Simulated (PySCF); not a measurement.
# C₅H₆S: NMR shifts at several levels of theory, part 2 of 2

PySCF 2.14.0. Atoms count from 0. Earlier steps stand in the parts before.

## (6) Shielding tensors: PBE0/6-311+G(2d,p)

Job settings and geometry (Å):

```
{"job": {"kind": "nmr", "xc": "PBE0", "basis": "6-311+G(2d,p)", "pop": true}, "charge": 0, "multiplicity": 1}
C     -0.913534     1.464726     1.174861
C     -0.750676     0.568228     0.372686
C     -0.527450    -0.479154    -0.567478
C     -1.545343    -1.144122    -1.147116
S      1.147669    -0.912800    -0.968879
C      2.125983     0.266157    -0.020406
H     -1.076065     2.255501     1.883479
H     -2.578426    -0.894241    -0.902493
H     -1.358505    -1.943503    -1.868083
H      3.171276     0.022363    -0.256130
H      1.964380     0.152860     1.059845
H      1.921013     1.301636    -0.323433
```

Method: GIAO PBE0/6-311+G(2d,p) NMR shielding, non-relativistic, gas phase.

Log:

```text
coarse grid: 10776 points
cycle   1  E = -591.8889540983  dE =  6.445e-01  |g| = 3.814e-01  |ddm| = 1.112e+01
cycle   2  E = -591.8898194314  dE = -8.653e-04  |g| = 3.657e-01  |ddm| = 4.503e+00
cycle   3  E = -591.9201980552  dE = -3.038e-02  |g| = 1.043e-01  |ddm| = 1.215e+00
cycle   4  E = -591.9227808905  dE = -2.583e-03  |g| = 3.887e-02  |ddm| = 3.212e-01
cycle   5  E = -591.9231757297  dE = -3.948e-04  |g| = 9.500e-03  |ddm| = 1.220e-01
cycle   6  E = -591.9231962966  dE = -2.057e-05  |g| = 3.661e-03  |ddm| = 5.784e-02
cycle   7  E = -591.9231981754  dE = -1.879e-06  |g| = 2.121e-03  |ddm| = 9.457e-03
final grid: 100024 points
cycle   8  E = -591.9200260925  dE = -3.145e-05  |g| = 9.876e-03  |ddm| = 5.794e-01
cycle   9  E = -591.9199986128  dE =  2.748e-05  |g| = 1.413e-02  |ddm| = 4.868e-02
cycle  10  E = -591.9200452127  dE = -4.660e-05  |g| = 3.492e-03  |ddm| = 4.036e-02
cycle  11  E = -591.9200482672  dE = -3.054e-06  |g| = 4.215e-04  |ddm| = 4.884e-03
cycle  12  E = -591.9200483155  dE = -4.836e-08  |g| = 7.755e-05  |ddm| = 1.857e-03
cycle  13  E = -591.9200483170  dE = -1.469e-09  |g| = 2.629e-05  |ddm| = 6.345e-04
cycle  14  E = -591.9200483171  dE = -1.156e-10  |g| = 1.537e-05  |ddm| = 1.198e-04
converged SCF energy = -591.9200483171

GIAO shielding tensors (ppm)
atom      isotropic    diamagn.    paramagn.     s11        s22        s33       span
  0 C       97.640     242.242    -144.602     40.978     54.652    197.291    156.313
  1 C      105.090     228.774    -123.684      8.606      9.357    297.307    288.701
  2 C       48.383     251.601    -203.218    -54.109     64.148    135.111    189.220
  3 C       63.777     274.386    -210.609    -54.428     87.421    158.339    212.767
  4 S      458.176    1061.113    -602.937    253.646    405.200    715.681    462.035
  5 C      167.092     248.169     -81.077    153.357    165.556    182.362     29.005
  6 H       28.294      41.258     -12.964     24.307     25.153     35.422     11.115
  7 H       25.749      30.598      -4.849     21.833     24.643     30.771      8.937
  8 H       25.902      29.336      -3.433     22.501     24.604     30.601      8.100
  9 H       29.680      29.653       0.026     24.979     27.082     36.978     11.999
 10 H       28.899      28.945      -0.045     24.948     26.751     34.999     10.052
 11 H       28.940      29.070      -0.129     25.015     26.654     35.152     10.138
```

It took 20 s on 1 thread, shared host.

This run: δ C2 138.1, C3 122.7, C0 88.8, C1 81.3, H7 5.76, H8 5.61 ppm.

## (7) Nuclear shieldings: PBE0/def2-SVP

Same as in step 6 but for these lines:

```diff
@@ -1,2 +1,2 @@
-{"job": {"kind": "nmr", "xc": "PBE0", "basis": "6-311+G(2d,p)", "pop": true}, "charge": 0, "multiplicity": 1}
+{"job": {"kind": "nmr", "xc": "PBE0", "basis": "def2-SVP", "pop": true}, "charge": 0, "multiplicity": 1}
 C     -0.913534     1.464726     1.174861
```

With the program's defaults for keys left out, this is: GIAO PBE0/def2-SVP NMR shielding, non-relativistic, gas phase.

Log:

```text
coarse grid: 10776 points
cycle   1  E = -591.4927966759  dE =  6.134e-01  |g| = 3.276e-01  |ddm| = 3.844e+00
cycle   2  E = -591.4937724084  dE = -9.757e-04  |g| = 3.299e-01  |ddm| = 7.221e-01
cycle   3  E = -591.5193983688  dE = -2.563e-02  |g| = 9.961e-02  |ddm| = 3.744e-01
cycle   4  E = -591.5220723481  dE = -2.674e-03  |g| = 2.428e-02  |ddm| = 1.311e-01
cycle   5  E = -591.5222116321  dE = -1.393e-04  |g| = 1.074e-02  |ddm| = 3.391e-02
cycle   6  E = -591.5222368885  dE = -2.526e-05  |g| = 3.953e-03  |ddm| = 1.373e-02
cycle   7  E = -591.5222408426  dE = -3.954e-06  |g| = 1.129e-03  |ddm| = 4.316e-03
final grid: 100024 points
cycle   8  E = -591.5888113661  dE = -1.646e-05  |g| = 7.982e-03  |ddm| = 2.932e-02
cycle   9  E = -591.5888029651  dE =  8.401e-06  |g| = 9.667e-03  |ddm| = 1.938e-02
cycle  10  E = -591.5888285987  dE = -2.563e-05  |g| = 8.847e-04  |ddm| = 1.152e-02
cycle  11  E = -591.5888287755  dE = -1.767e-07  |g| = 4.036e-04  |ddm| = 1.038e-03
cycle  12  E = -591.5888288179  dE = -4.244e-08  |g| = 4.902e-05  |ddm| = 4.370e-04
cycle  13  E = -591.5888288185  dE = -5.706e-10  |g| = 1.729e-05  |ddm| = 7.824e-05
converged SCF energy = -591.5888288185

GIAO shielding tensors (ppm)
atom      isotropic    diamagn.    paramagn.     s11        s22        s33       span
  0 C      108.977     264.270    -155.293     56.188     69.184    201.560    145.372
  1 C      118.074     254.573    -136.499     28.989     29.169    296.065    267.075
  2 C       62.621     260.396    -197.775    -32.672     73.826    146.708    179.380
  3 C       75.611     248.271    -172.660    -34.239     93.861    167.211    201.450
  4 S      538.561    1054.114    -515.552    372.694    479.796    763.194    390.501
  5 C      176.150     244.894     -68.744    163.131    174.412    190.906     27.775
  6 H       28.306      34.020      -5.715     24.287     25.126     35.504     11.216
  7 H       25.683      29.445      -3.762     21.589     24.486     30.972      9.383
  8 H       26.022      29.412      -3.390     22.521     24.439     31.105      8.584
  9 H       29.853      27.798       2.056     24.974     26.900     37.686     12.712
 10 H       29.101      29.663      -0.561     24.697     27.015     35.593     10.897
 11 H       29.143      29.370      -0.227     24.763     26.933     35.733     10.970
```

Run time: 8.3 s. Hardware: 1 thread, shared host.

Key values: δ C2 131.1, C3 118.1, C0 84.7, C1 75.6, H7 5.66, H8 5.32 ppm.

## (8) Shielding tensors: PBE0/def2-TZVP

Same as in step 7 but for these lines:

```diff
@@ -1,2 +1,2 @@
-{"job": {"kind": "nmr", "xc": "PBE0", "basis": "def2-SVP", "pop": true}, "charge": 0, "multiplicity": 1}
+{"job": {"kind": "nmr", "xc": "PBE0", "basis": "def2-TZVP", "pop": true}, "charge": 0, "multiplicity": 1}
 C     -0.913534     1.464726     1.174861
```

With the program's defaults for keys left out, this is: GIAO PBE0/def2-TZVP NMR shielding, non-relativistic, gas phase.

Log:

```text
coarse grid: 10776 points
cycle   1  E = -591.9124404089  dE =  6.462e-01  |g| = 3.800e-01  |ddm| = 3.199e+00
cycle   2  E = -591.9144475858  dE = -2.007e-03  |g| = 3.677e-01  |ddm| = 8.109e-01
cycle   3  E = -591.9456366102  dE = -3.119e-02  |g| = 9.750e-02  |ddm| = 3.542e-01
cycle   4  E = -591.9479012125  dE = -2.265e-03  |g| = 3.663e-02  |ddm| = 1.117e-01
cycle   5  E = -591.9482498902  dE = -3.487e-04  |g| = 8.998e-03  |ddm| = 3.105e-02
cycle   6  E = -591.9482706595  dE = -2.077e-05  |g| = 2.529e-03  |ddm| = 1.139e-02
cycle   7  E = -591.9482717099  dE = -1.050e-06  |g| = 1.236e-03  |ddm| = 2.293e-03
final grid: 100024 points
cycle   8  E = -591.9386335151  dE = -4.047e-05  |g| = 9.131e-03  |ddm| = 1.211e-01
cycle   9  E = -591.9386201931  dE =  1.332e-05  |g| = 1.135e-02  |ddm| = 1.476e-02
cycle  10  E = -591.9386508355  dE = -3.064e-05  |g| = 2.092e-03  |ddm| = 9.426e-03
cycle  11  E = -591.9386518565  dE = -1.021e-06  |g| = 6.423e-04  |ddm| = 1.583e-03
cycle  12  E = -591.9386519624  dE = -1.058e-07  |g| = 9.584e-05  |ddm| = 5.654e-04
cycle  13  E = -591.9386519645  dE = -2.168e-09  |g| = 4.216e-05  |ddm| = 1.524e-04
cycle  14  E = -591.9386519649  dE = -3.945e-10  |g| = 1.897e-05  |ddm| = 4.526e-05
converged SCF energy = -591.9386519649

GIAO shielding tensors (ppm)
atom      isotropic    diamagn.    paramagn.     s11        s22        s33       span
  0 C       98.194     270.569    -172.375     41.924     55.859    196.800    154.876
  1 C      105.160     257.405    -152.246      7.957      9.950    297.572    289.615
  2 C       46.923     244.996    -198.072    -56.375     62.380    134.764    191.139
  3 C       62.851     255.828    -192.977    -56.217     86.618    158.153    214.370
  4 S      441.362    1053.552    -612.190    235.903    381.295    706.887    470.984
  5 C      167.534     246.521     -78.987    153.640    166.692    182.271     28.631
  6 H       28.235      30.452      -2.217     24.294     25.076     35.335     11.041
  7 H       25.680      30.281      -4.602     21.655     24.594     30.790      9.135
  8 H       25.871      30.235      -4.364     22.312     24.631     30.671      8.359
  9 H       29.735      28.518       1.218     25.083     27.051     37.072     11.989
 10 H       28.945      30.215      -1.270     25.016     26.816     35.002      9.985
 11 H       28.988      29.943      -0.955     25.081     26.724     35.160     10.080
```

Wall time 24 s (1 thread, shared host).

In short: δ C2 139.7, C3 123.8, C0 88.5, C1 81.5, H7 5.80, H8 5.61 ppm.

## (9) Run by run: NMR shifts

Shifts (ppm) of some atoms, chosen among heavy atoms and hydrogens apart, means over like atoms, with basis size and wall time:

| run | C2 | C3 | C0 | C1 | H7 | H9 | S4 | functions | time |
| --- | --- | --- | --- | --- | --- | --- | --- | --- | --- |
| PBE0/STO-3G | 114.9 | 104.7 | 81.6 | 60.9 | 5.27 | 1.23 | -12 | 40 | 3 s |
| PBE0/6-31G | 128.4 | 119.7 | 83.6 | 75.5 | 6.18 | 2.19 | -20 | 70 | 5.5 s |
| PBE0/6-31G* | 125.2 | 117.2 | 80.9 | 71.6 | 5.66 | 2.07 | 21 | 100 | 7.4 s |
| PBE0/6-311+G(2d,p) | 138.1 | 122.7 | 88.8 | 81.3 | 5.76 | 2.34 | 49 | 206 | 20 s |
| PBE0/def2-SVP | 131.1 | 118.1 | 84.7 | 75.6 | 5.66 | 1.98 | 29 | 118 | 8.3 s |
| PBE0/def2-TZVP | 139.7 | 123.8 | 88.5 | 81.5 | 5.80 | 2.26 | 51 | 228 | 24 s |

## (10) Summary of results

This closing draws on all 2 parts.

| quantity | value |
| --- | --- |
| rotational constants (main isotopes) | 3.75, 2.74, 1.60 GHz |
| ¹³C shifts against TMS (PBE0/STO-3G) | 114.9, 104.7, 81.6, 60.9, 22.5 ppm |
| ¹H shifts against TMS (PBE0/STO-3G, means over atoms taken as alike) | 5.27, 5.09, 3.66, 1.23 ppm |
| ³³S shifts against CS2 (PBE0/STO-3G) | -12 ppm |
| range of the shift of S4 | -20 to 51 ppm |
| property runs in this session | 6, of which 0 failed and 1 gave unsound results |

**Reading.** Single values in the summary come from the first run of each kind that ended normally (PBE0/STO-3G), which need not be the best level. A minimal basis gives no usable values, so read them as a test of settings alone. The optimisation took 4 steps and gained 0.061 eV; among the close pairs (by a distance rule), C0–H6 changed most, from 1.049 to 1.074 Å. No frequency check was run at this level, so the end point may be a saddle. At PBE0/STO-3G: The largest span, 305 ppm, is at S4, where the paramagnetic term is -406 ppm. Across the 6 runs the shift of S4 moves most, between -20 (PBE0/6-31G) and 51 ppm (PBE0/def2-TZVP).
